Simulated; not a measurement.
Someone proposes this structure and relaxes it. [ammonia]+ (intended: bonds N1–H2, N1–H3, N1–H4), every atom displaced at random, sigma 0.20 A.

```xyz
4

N      0.0608     0.1853     0.3818
H     -0.4680    -0.7744    -0.2349
H     -0.5944     0.9199    -0.2228
H      1.0016    -0.3308     0.0760
```
Charge +1, spin multiplicity 2.

The numbers are results of PBE/def2-TZVP, unrestricted, not measurements.

After 5 energy evaluations the energy has fallen by 56.2 kcal/mol and the intended bonds are there. Against the start: Newly counted as bonds: N1–H2 (1.26 → 1.03 Å). The end point (D3h): minimum.

Final geometry:
Distances (Å): N1–H2 1.033, N1–H3 1.033, N1–H4 1.033; angles (°): H2–N1–H3 120.0, H2–N1–H4 120.0, H3–N1–H4 120.0.

At the end point <S²> = 0.75. Bonds are judged by distance (1.2 times the sum of covalent radii, 1.32 for bridging hydrogen, 1.5 where pieces are held stiffly; atoms across a flat four-ring of two O, N, S or halogen bridges, and doubly bridged s-block atoms, are not joined).
